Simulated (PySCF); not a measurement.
Molecule: `InChI=1S/C4H9NO/c1-3-5-4(2)6/h3H2,1-2H3,(H,5,6)`.

Structure with atom numbers: `[CH3:1][CH2:2][NH:3][C:4]([CH3:5])=[O:6]`. Hydrogens are named by the atom that carries them.

Geometry PBE0-D3(BJ)/def2-SVP throughout; GIAO in PySCF 2.14.0 with density-fitted response routines, gas phase, one conformer, non-relativistic; equivalent atoms averaged; functional PBE0.

For orientation, IGLO-III gives these shifts δ (against TMS, NH3, H2O at the same level): C2 35.0, C5 23.7, C1 18.0, N3 140.0, O6 398.0, H(N3) 4.79, H(C2) 3.40, H(C5) 1.74, H(C1) 0.91 ppm.

A run gave: C2 34.1, C5 23.8, C1 18.0, N3 140.3, O6 413.4, H(N3) 4.39, H(C2) 3.24, H(C5) 1.74, H(C1) 0.97 ppm (shifts δ (against TMS, NH3, H2O at the same level)).

Which basis set was used in that run?
A. pcSseg-0
B. pcSseg-1
C. cc-pVDZ
D. cc-pVTZ

Results:

B. O6 tells them apart best: pcSseg-1 gives 413.4, pcSseg-0 gives 454.6, cc-pVDZ gives 384.7, cc-pVTZ gives 397.8 ppm.

Run times: 5 timed runs behind this (inputs of 15 atoms) took 8.9 to 59 s of wall time each (median 21 s), on one thread of Intel Xeon Platinum 8259CL (where recorded). Some hosts were shared with other jobs.
